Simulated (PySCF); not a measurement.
Basis-set dependence of population analyses: `CCCNC`

C₄H₁₁N.
Numbering: `[CH3:1][CH2:2][CH2:3][NH:4][CH3:5]` (hydrogens: H6, H7, H8 on C1; H9, H10 on C2; H11, H12 on C3; H13 on N4; H14, H15, H16 on C5)

PBE0 throughout (PySCF), one geometry, spherical d and f functions. Isolated species at its PBE0-D3(BJ)/def2-SVP geometry (one conformer only). Atoms taken as equivalent share a column and are averaged. The first 7 of 10 kinds of atom are listed.

Mulliken charges (e):

```json
{"basis": "STO-3G", "functions": "36", "C1": "-0.231", "C2": "-0.140", "C3": "-0.060", "N4": "-0.331", "C5": "-0.152", "H6/H7/H8": "+0.077", "H9/H10": "+0.076"}
{"basis": "6-31G", "functions": "67", "C1": "-0.496", "C2": "-0.319", "C3": "-0.147", "N4": "-0.590", "C5": "-0.337", "H6/H7/H8": "+0.164", "H9/H10": "+0.166"}
{"basis": "pcSseg-0", "functions": "67", "C1": "-0.643", "C2": "-0.525", "C3": "-0.184", "N4": "-0.782", "C5": "-0.402", "H6/H7/H8": "+0.229", "H9/H10": "+0.240"}
{"basis": "6-31G*", "functions": "92", "C1": "-0.528", "C2": "-0.331", "C3": "-0.157", "N4": "-0.569", "C5": "-0.372", "H6/H7/H8": "+0.173", "H9/H10": "+0.169"}
{"basis": "def2-SVP", "functions": "125", "C1": "-0.082", "C2": "-0.112", "C3": "+0.069", "N4": "-0.338", "C5": "+0.036", "H6/H7/H8": "+0.041", "H9/H10": "+0.037"}
{"basis": "cc-pVDZ", "functions": "125", "C1": "-0.084", "C2": "-0.116", "C3": "+0.035", "N4": "-0.261", "C5": "-0.002", "H6/H7/H8": "+0.043", "H9/H10": "+0.036"}
{"basis": "pcSseg-1", "functions": "140", "C1": "-0.284", "C2": "-0.288", "C3": "-0.040", "N4": "-0.513", "C5": "-0.123", "H6/H7/H8": "+0.114", "H9/H10": "+0.117"}
{"basis": "6-311+G(2d,p)", "functions": "201", "C1": "-0.582", "C2": "-0.073", "C3": "-0.293", "N4": "-0.214", "C5": "-0.318", "H6/H7/H8": "+0.143", "H9/H10": "+0.126"}
{"basis": "aug-cc-pVDZ", "functions": "214", "C1": "+0.404", "C2": "+0.587", "C3": "+0.814", "N4": "-0.371", "C5": "+0.697", "H6/H7/H8": "-0.124", "H9/H10": "-0.236"}
{"basis": "def2-TZVP", "functions": "221", "C1": "-0.373", "C2": "-0.164", "C3": "-0.129", "N4": "-0.297", "C5": "-0.290", "H6/H7/H8": "+0.120", "H9/H10": "+0.098"}
{"basis": "IGLO-III", "functions": "285", "C1": "-0.367", "C2": "-0.193", "C3": "-0.143", "N4": "-0.320", "C5": "-0.302", "H6/H7/H8": "+0.116", "H9/H10": "+0.114"}
{"basis": "cc-pVTZ", "functions": "304", "C1": "-0.307", "C2": "-0.165", "C3": "-0.044", "N4": "-0.203", "C5": "-0.197", "H6/H7/H8": "+0.096", "H9/H10": "+0.087"}
```

IAO charges (e):

```
        basis  functions      C1      C2      C3      N4      C5  H6/H7/H8  H9/H10
       STO-3G         36  -0.392  -0.257  -0.180  -0.308  -0.319    +0.132  +0.132
        6-31G         67  -0.430  -0.256  -0.159  -0.394  -0.330    +0.142  +0.136
     pcSseg-0         67  -0.423  -0.265  -0.155  -0.388  -0.313    +0.140  +0.138
       6-31G*         92  -0.409  -0.245  -0.134  -0.400  -0.298    +0.135  +0.129
     def2-SVP        125  -0.399  -0.239  -0.128  -0.394  -0.287    +0.132  +0.125
      cc-pVDZ        125  -0.408  -0.243  -0.132  -0.398  -0.296    +0.135  +0.128
     pcSseg-1        140  -0.409  -0.245  -0.134  -0.406  -0.295    +0.135  +0.129
6-311+G(2d,p)        201  -0.422  -0.252  -0.139  -0.421  -0.307    +0.139  +0.133
  aug-cc-pVDZ        214  -0.420  -0.250  -0.137  -0.419  -0.305    +0.139  +0.132
    def2-TZVP        221  -0.422  -0.252  -0.138  -0.417  -0.306    +0.139  +0.132
     IGLO-III        285  -0.423  -0.253  -0.139  -0.421  -0.308    +0.140  +0.133
      cc-pVTZ        304  -0.423  -0.252  -0.138  -0.415  -0.307    +0.140  +0.132
```

Some averages cover members that differ in this geometry, most widely: H9/H10, Mulliken in aug-cc-pVDZ -0.268 to -0.204; H9/H10, Mulliken in IGLO-III +0.099 to +0.130; H6/H7/H8, Mulliken in aug-cc-pVDZ -0.142 to -0.111; H9/H10, Mulliken in 6-31G +0.151 to +0.181 e.

Task: Which scheme is steadiest as the basis changes?

Result: Largest range over the bases for any column: IAO 0.11 e, Mulliken 1.11 e. IAO charges move least and Mulliken charges most, counted in e. Without the minimal STO-3G basis the ranges are IAO 0.04, Mulliken 1.11 e.

Task: How much do the charges still move between the two largest bases, IGLO-III and cc-pVTZ?

Result: At most, over all atoms: Mulliken 0.117 e, IAO 0.006 e.

Task: What do the same runs give for the total energy, the frontier levels and the dipole moment?

Result: 
```json
{"basis": "STO-3G", "energy (Eh)": "-210.9472", "HOMO (eV)": "-3.51", "LUMO (eV)": "9.83", "μ (D)": "1.03"}
{"basis": "6-31G", "energy (Eh)": "-213.4646", "HOMO (eV)": "-5.84", "LUMO (eV)": "2.75", "μ (D)": "1.08"}
{"basis": "pcSseg-0", "energy (Eh)": "-213.0310", "HOMO (eV)": "-5.90", "LUMO (eV)": "2.27", "μ (D)": "1.12"}
{"basis": "6-31G*", "energy (Eh)": "-213.5219", "HOMO (eV)": "-6.03", "LUMO (eV)": "2.81", "μ (D)": "0.87"}
{"basis": "def2-SVP", "energy (Eh)": "-213.3755", "HOMO (eV)": "-6.13", "LUMO (eV)": "1.90", "μ (D)": "0.82"}
{"basis": "cc-pVDZ", "energy (Eh)": "-213.5369", "HOMO (eV)": "-6.09", "LUMO (eV)": "2.01", "μ (D)": "0.75"}
{"basis": "pcSseg-1", "energy (Eh)": "-213.5004", "HOMO (eV)": "-6.25", "LUMO (eV)": "1.56", "μ (D)": "0.88"}
{"basis": "6-311+G(2d,p)", "energy (Eh)": "-213.5909", "HOMO (eV)": "-6.35", "LUMO (eV)": "0.37", "μ (D)": "0.87"}
{"basis": "aug-cc-pVDZ", "energy (Eh)": "-213.5528", "HOMO (eV)": "-6.33", "LUMO (eV)": "-0.03", "μ (D)": "0.83"}
{"basis": "def2-TZVP", "energy (Eh)": "-213.6055", "HOMO (eV)": "-6.32", "LUMO (eV)": "1.21", "μ (D)": "0.82"}
{"basis": "IGLO-III", "energy (Eh)": "-213.6141", "HOMO (eV)": "-6.34", "LUMO (eV)": "0.79", "μ (D)": "0.83"}
{"basis": "cc-pVTZ", "energy (Eh)": "-213.6025", "HOMO (eV)": "-6.28", "LUMO (eV)": "1.30", "μ (D)": "0.77"}
```

The dipole is fixed by the density alone, so its range of 0.37 D shows that the density itself changes with the basis, not only its division among atoms.

Timing: 12 timed runs behind this (inputs of 16 atoms) took 2 to 60 s of wall time each (median 16 s), on one thread (processor not recorded). Among them: PBE0/STO-3G NMR shielding, 2 s; PBE0/6-31G* NMR shielding, 5.6 s; PBE0/pcSseg-0 NMR shielding, 10 s; PBE0/def2-TZVP NMR shielding, 18 s; PBE0/aug-cc-pVDZ NMR shielding, 39 s; PBE0/IGLO-III NMR shielding, 60 s. This isn't a like-for-like benchmark.
